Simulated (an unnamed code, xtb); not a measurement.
Species: NO, charge 0, multiplicity 2. SMILES: [N]=O

Atoms: N1, O2. Bonds: N1-O2.

Optimised bond lengths (Å) and angles (degrees) at several levels: GFN-FF with xtb; HF/def2-TZVP with the unnamed code; r2SCAN/def2-TZVP with the unnamed code.

```csv
coordinate,GFN-FF,HF/def2-TZVP,r2SCAN/def2-TZVP
N1-O2,1.108,1.115,1.148
```
